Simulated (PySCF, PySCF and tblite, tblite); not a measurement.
# C4H6O: a scan of ring puckering, part 4 of 4

PySCF and tblite. Atoms count from 0. The steps go on from the part before.

## (24) Couplings, coordinate held at 0: B3LYP/6-31G*+pcJ-1

Job settings and geometry (Å):

```
{"job": {"kind": "j", "xc": "B3LYP", "basis": {"default": "6-31G*", "H": "pcJ-1"}, "nuclei": ["H"], "every": 1, "pop": false}, "charge": 0, "multiplicity": 1}
O      2.216516     0.730938    -0.275952
C      1.088408     0.359309    -0.137220
C     -0.250901     1.063758    -0.095565
C     -0.926123    -0.304790     0.112008
C      0.448487    -0.997503     0.066166
H     -0.503329     1.580265    -1.019795
H     -0.348351     1.769832     0.727319
H     -1.599123    -0.596242    -0.690422
H     -1.444462    -0.406470     1.062093
H      0.604697    -1.685185    -0.763071
H      0.758263    -1.493869     0.984169
```

What it wrote:

```text
coarse grid: 9152 points
cycle   1  E = -231.1366434605  dE =  7.544e-01  |g| = 8.057e-01  |ddm| = 2.970e+00
cycle   2  E = -230.6953654857  dE =  4.413e-01  |g| = 1.685e+00  |ddm| = 2.384e+00
cycle   3  E = -231.2622979368  dE = -5.669e-01  |g| = 2.132e-01  |ddm| = 1.827e+00
cycle   4  E = -231.2729748568  dE = -1.068e-02  |g| = 6.037e-02  |ddm| = 2.340e-01
cycle   5  E = -231.2738279524  dE = -8.531e-04  |g| = 8.914e-03  |ddm| = 5.310e-02
cycle   6  E = -231.2738432023  dE = -1.525e-05  |g| = 3.436e-03  |ddm| = 8.269e-03
cycle   7  E = -231.2738459422  dE = -2.740e-06  |g| = 7.445e-04  |ddm| = 4.190e-03
final grid: 88272 points
cycle   8  E = -231.2338210336  dE = -2.285e-05  |g| = 6.553e-03  |ddm| = 2.134e-02
cycle   9  E = -231.2338004741  dE =  2.056e-05  |g| = 1.189e-02  |ddm| = 1.412e-02
cycle  10  E = -231.2338305677  dE = -3.009e-05  |g| = 2.117e-03  |ddm| = 9.852e-03
cycle  11  E = -231.2338314666  dE = -8.990e-07  |g| = 1.148e-04  |ddm| = 1.778e-03
cycle  12  E = -231.2338314691  dE = -2.447e-09  |g| = 5.361e-05  |ddm| = 1.716e-04
cycle  13  E = -231.2338314697  dE = -6.617e-10  |g| = 1.594e-05  |ddm| = 6.601e-05
converged SCF energy = -231.2338314697

Indirect spin-spin couplings (Hz)
  i      j    bonds     total        FC       PSO       DSO        SD
  5 H    6 H    2    -20.971   -20.649     2.047    -2.369         -
  5 H    7 H    3     11.853    11.769     0.097    -0.013         -
  5 H    8 H    3      5.956     6.696     1.604    -2.345         -
  5 H    9 H    4      3.670     4.075     0.761    -1.166         -
  5 H   10 H    4     -5.348    -4.537     1.582    -2.392         -
  6 H    7 H    3      5.966     6.706     1.604    -2.345         -
  6 H    8 H    3     11.846    11.762     0.098    -0.014         -
  6 H    9 H    4     -5.347    -4.537     1.581    -2.391         -
  6 H   10 H    4      3.660     4.064     0.758    -1.163         -
  7 H    8 H    2    -13.058   -12.614     2.094    -2.537         -
  7 H    9 H    3     11.850    11.766     0.098    -0.014         -
  7 H   10 H    3      5.974     6.715     1.604    -2.345         -
  8 H    9 H    3      5.944     6.684     1.603    -2.344         -
  8 H   10 H    3     11.871    11.786     0.095    -0.009         -
  9 H   10 H    2    -20.961   -20.638     2.048    -2.370         -
```

Run time: 5.8 s. Hardware: 1 thread of Arm Neoverse V2, shared host; peak memory 0.59 GiB.

Key values: HOMO -6.64 eV, LUMO -0.59 eV; dipole 2.75 D.

## (25) Couplings, coordinate held at 15.2: B3LYP/6-31G*+pcJ-1

Job settings and geometry (Å):

```
{"job": {"kind": "j", "xc": "B3LYP", "basis": {"default": "6-31G*", "H": "pcJ-1"}, "nuclei": ["H"], "every": 1, "pop": false}, "charge": 0, "multiplicity": 1}
O      2.120770     0.660274    -0.733450
C      1.063598     0.339592    -0.277759
C     -0.236838     1.067438    -0.010795
C     -0.924383    -0.310596     0.016745
C      0.455429    -0.981396     0.151032
H     -0.555993     1.785053    -0.764361
H     -0.226545     1.559490     0.959726
H     -1.410491    -0.549027    -0.925505
H     -1.622295    -0.482454     0.833029
H      0.670845    -1.841993    -0.479256
H      0.714326    -1.224201     1.179553
```

What it wrote:

```text
coarse grid: 9152 points
cycle   1  E = -231.1376955887  dE =  7.602e-01  |g| = 8.030e-01  |ddm| = 2.949e+00
cycle   2  E = -230.7023740586  dE =  4.353e-01  |g| = 1.678e+00  |ddm| = 2.402e+00
cycle   3  E = -231.2625086620  dE = -5.601e-01  |g| = 2.105e-01  |ddm| = 1.837e+00
cycle   4  E = -231.2729058739  dE = -1.040e-02  |g| = 6.014e-02  |ddm| = 2.330e-01
cycle   5  E = -231.2737497796  dE = -8.439e-04  |g| = 9.132e-03  |ddm| = 5.364e-02
cycle   6  E = -231.2737658753  dE = -1.610e-05  |g| = 3.549e-03  |ddm| = 8.729e-03
cycle   7  E = -231.2737688234  dE = -2.948e-06  |g| = 7.382e-04  |ddm| = 4.336e-03
final grid: 88272 points
cycle   8  E = -231.2332495072  dE = -2.310e-05  |g| = 6.617e-03  |ddm| = 2.051e-02
cycle   9  E = -231.2332279290  dE =  2.158e-05  |g| = 1.214e-02  |ddm| = 1.434e-02
cycle  10  E = -231.2332591686  dE = -3.124e-05  |g| = 2.067e-03  |ddm| = 1.015e-02
cycle  11  E = -231.2332600302  dE = -8.615e-07  |g| = 1.119e-04  |ddm| = 1.775e-03
cycle  12  E = -231.2332600323  dE = -2.152e-09  |g| = 5.793e-05  |ddm| = 1.685e-04
cycle  13  E = -231.2332600331  dE = -7.938e-10  |g| = 1.445e-05  |ddm| = 6.931e-05
converged SCF energy = -231.2332600331

Indirect spin-spin couplings (Hz)
  i      j    bonds     total        FC       PSO       DSO        SD
  5 H    6 H    2    -18.978   -18.630     2.061    -2.409         -
  5 H    7 H    3      9.783     9.749     0.165    -0.131         -
  5 H    8 H    3      2.623     3.248     1.352    -1.977         -
  5 H    9 H    4      7.145     7.741     1.246    -1.841         -
  5 H   10 H    4     -3.752    -2.968     1.549    -2.333         -
  6 H    7 H    3      9.663    10.507     1.835    -2.678         -
  6 H    8 H    3     12.282    12.227     0.166    -0.111         -
  6 H    9 H    4     -3.742    -2.958     1.549    -2.333         -
  6 H   10 H    4      1.262     1.329     0.075    -0.142         -
  7 H    8 H    2    -12.108   -11.650     2.084    -2.543         -
  7 H    9 H    3      9.794     9.760     0.165    -0.131         -
  7 H   10 H    3      9.658    10.502     1.836    -2.680         -
  8 H    9 H    3      2.615     3.241     1.353    -1.979         -
  8 H   10 H    3     12.276    12.220     0.165    -0.110         -
  9 H   10 H    2    -18.831   -18.478     2.067    -2.420         -
```

It took 6.1 s on 1 thread of Arm Neoverse V2, shared host; peak memory 0.59 GiB.

Key values: HOMO -6.65 eV, LUMO -0.55 eV; dipole 2.78 D.

## (26) Couplings, coordinate held at 29.1: B3LYP/6-31G*+pcJ-1

Job settings and geometry (Å):

```
{"job": {"kind": "j", "xc": "B3LYP", "basis": {"default": "6-31G*", "H": "pcJ-1"}, "nuclei": ["H"], "every": 1, "pop": false}, "charge": 0, "multiplicity": 1}
O      1.919946     0.566147    -1.124168
C      1.016801     0.321619    -0.384678
C     -0.214603     1.064936     0.078326
C     -0.896768    -0.310111    -0.074242
C      0.463428    -0.959380     0.242107
H     -0.562728     1.900447    -0.526987
H     -0.139532     1.365465     1.118617
H     -1.208495    -0.497792    -1.097636
H     -1.717613    -0.529088     0.606789
H      0.719941    -1.906239    -0.228808
H      0.659016    -1.004141     1.308305
```

What it wrote:

```text
coarse grid: 9152 points
cycle   1  E = -231.1328425849  dE =  7.798e-01  |g| = 7.978e-01  |ddm| = 2.933e+00
cycle   2  E = -230.7101419374  dE =  4.227e-01  |g| = 1.661e+00  |ddm| = 2.360e+00
cycle   3  E = -231.2556373833  dE = -5.455e-01  |g| = 2.055e-01  |ddm| = 1.796e+00
cycle   4  E = -231.2655028509  dE = -9.865e-03  |g| = 5.981e-02  |ddm| = 2.270e-01
cycle   5  E = -231.2663335850  dE = -8.307e-04  |g| = 9.588e-03  |ddm| = 5.362e-02
cycle   6  E = -231.2663517174  dE = -1.813e-05  |g| = 3.724e-03  |ddm| = 9.846e-03
cycle   7  E = -231.2663550273  dE = -3.310e-06  |g| = 7.234e-04  |ddm| = 4.500e-03
final grid: 88272 points
cycle   8  E = -231.2267216235  dE = -2.443e-05  |g| = 6.737e-03  |ddm| = 1.885e-02
cycle   9  E = -231.2266991488  dE =  2.247e-05  |g| = 1.239e-02  |ddm| = 1.458e-02
cycle  10  E = -231.2267316607  dE = -3.251e-05  |g| = 2.029e-03  |ddm| = 1.038e-02
cycle  11  E = -231.2267324886  dE = -8.279e-07  |g| = 1.423e-04  |ddm| = 1.756e-03
cycle  12  E = -231.2267324924  dE = -3.849e-09  |g| = 5.861e-05  |ddm| = 1.979e-04
cycle  13  E = -231.2267324932  dE = -7.909e-10  |g| = 1.829e-05  |ddm| = 7.194e-05
converged SCF energy = -231.2267324932

Indirect spin-spin couplings (Hz)
  i      j    bonds     total        FC       PSO       DSO        SD
  5 H    6 H    2    -14.430   -14.019     2.097    -2.507         -
  5 H    7 H    3      7.312     7.358     0.293    -0.339         -
  5 H    8 H    3      0.754     1.295     1.163    -1.705         -
  5 H    9 H    4      9.053     9.722     1.512    -2.181         -
  5 H   10 H    4     -1.121    -0.389     1.485    -2.217         -
  6 H    7 H    3     12.390    13.294     1.971    -2.876         -
  6 H    8 H    3     11.204    11.217     0.296    -0.309         -
  6 H    9 H    4     -0.975    -0.240     1.485    -2.220         -
  6 H   10 H    4      1.458     1.160    -0.634     0.931         -
  7 H    8 H    2    -10.926   -10.446     2.060    -2.541         -
  7 H    9 H    3      7.437     7.477     0.283    -0.324         -
  7 H   10 H    3     12.392    13.300     1.971    -2.879         -
  8 H    9 H    3      0.722     1.273     1.178    -1.729         -
  8 H   10 H    3     11.111    11.132     0.310    -0.330         -
  9 H   10 H    2    -13.931   -13.504     2.117    -2.544         -
```

Wall time 5.7 s (1 thread of Arm Neoverse V2, shared host); peak memory 0.6 GiB.

Key values: HOMO -6.65 eV, LUMO -0.39 eV; dipole 2.86 D.

## (27) The scan in numbers

Job settings and geometry (Å):

```
{"job": {"smiles": "O=C1CCC1", "charge": 0, "mult": 1, "motion": "ring puckering", "what": "4-membered ring", "atoms": [1, 2, 3, 4], "ring": [1, 2, 3, 4], "study": "scan", "drives": [{"terms": [["t", [1, 2, 3, 4], 1]], "values": [-40, -32, -24, -16, -8, 0, 8, 16, 24, 32, 40]}], "seed": 624, "jobs": [{"kind": "nmr", "xc": "PBE0", "basis": "pcSseg-1", "every": 1}, {"kind": "j", "xc": "B3LYP", "basis": {"default": "6-31G*", "H": "pcJ-1"}, "nuclei": ["H"], "every": 1}], "xc": "PBE0", "basis": "pcSseg-1", "kind": "scan"}, "charge": 0, "multiplicity": 1}
O      2.213019     0.728394    -0.278591
C      1.085039     0.357281    -0.137160
C     -0.253889     1.062283    -0.094488
C     -0.929864    -0.306071     0.112516
C      0.444802    -0.999174     0.067036
H     -0.505795     1.579821    -1.018400
H     -0.351543     1.767322     0.729111
H     -1.602438    -0.597143    -0.690533
H     -1.449529    -0.407658     1.062032
H      0.600875    -1.686733    -0.762335
H      0.754748    -1.495652     0.984848
```

What it wrote:

```text
coordinate    xTB      DFT (kcal/mol)
   -35.40    9.036    8.622
   -29.10    4.956    4.071
   -22.30    2.310    1.474
   -15.20    0.825    0.327
    -7.70    0.167    0.015
     0.00    0.000    0.000
     7.70    0.167    0.019
    15.20    0.825    0.321
    22.30    2.309    1.467
    29.10    4.958    4.075
    35.40    9.033    8.620
```

Shieldings (ppm) of atoms that vary much, hydrogens weighed ten times:

| coordinate (°) | DFT energy (kcal/mol) | O0 | C1 | H7 | H8 | H9 |
| --- | --- | --- | --- | --- | --- | --- |
| -35.4 | 8.62 | -206.4 | -6.3 | 29.59 | 30.59 | 28.75 |
| -29.1 | 4.07 | -255.2 | -13.3 | 29.70 | 30.37 | 28.67 |
| -22.3 | 1.47 | -295.3 | -19.2 | 29.78 | 30.15 | 28.60 |
| -15.2 | 0.33 | -323.9 | -23.4 | 29.83 | 29.97 | 28.54 |
| -7.7 | 0.01 | -341.9 | -25.9 | 29.84 | 29.87 | 28.53 |
| 0.0 | 0.00 | -348.1 | -26.8 | 29.84 | 29.84 | 28.59 |
| 7.7 | 0.02 | -341.9 | -26.0 | 29.87 | 29.84 | 28.73 |
| 15.2 | 0.32 | -324.2 | -23.4 | 29.97 | 29.82 | 28.90 |
| 22.3 | 1.47 | -295.3 | -19.1 | 30.14 | 29.78 | 29.07 |
| 29.1 | 4.08 | -255.2 | -13.3 | 30.37 | 29.70 | 29.22 |
| 35.4 | 8.62 | -206.4 | -6.3 | 30.59 | 29.59 | 29.31 |

Couplings (Hz) that vary most:

| coordinate (°) | H7–H10 | H8–H9 | H5–H8 | H6–H7 | H9–H10 | H5–H6 |
| --- | --- | --- | --- | --- | --- | --- |
| -35.4 | 0.2 | 13.4 | 13.3 | 0.3 | -11.3 | -12.1 |
| -29.1 | 0.7 | 12.4 | 12.4 | 0.8 | -13.9 | -14.4 |
| -22.3 | 1.5 | 11.2 | 11.2 | 1.5 | -16.6 | -16.9 |
| -15.2 | 2.6 | 9.7 | 9.7 | 2.6 | -18.9 | -19.0 |
| -7.7 | 4.1 | 7.9 | 7.9 | 4.1 | -20.4 | -20.5 |
| 0.0 | 6.0 | 5.9 | 6.0 | 6.0 | -21.0 | -21.0 |
| 7.7 | 7.9 | 4.1 | 4.1 | 7.9 | -20.4 | -20.5 |
| 15.2 | 9.7 | 2.6 | 2.6 | 9.7 | -18.8 | -19.0 |
| 22.3 | 11.2 | 1.5 | 1.5 | 11.2 | -16.6 | -16.9 |
| 29.1 | 12.4 | 0.7 | 0.8 | 12.4 | -13.9 | -14.4 |
| 35.4 | 13.4 | 0.2 | 0.3 | 13.3 | -11.3 | -12.1 |

## (28) Results

What follows sums up all 4 parts.

```
                   quantity                        value
energy range along the scan  DFT 8.62, xTB 9.04 kcal/mol
             range of σ(O0)         -348.1 to -206.4 ppm
```

In words: The coupling H7–H10 swings from 0.2 to 13.4 Hz along the coordinate. The DFT energy changes by 8.62 kcal/mol over the points computed, against kT of 0.59 kcal/mol at 298 K.
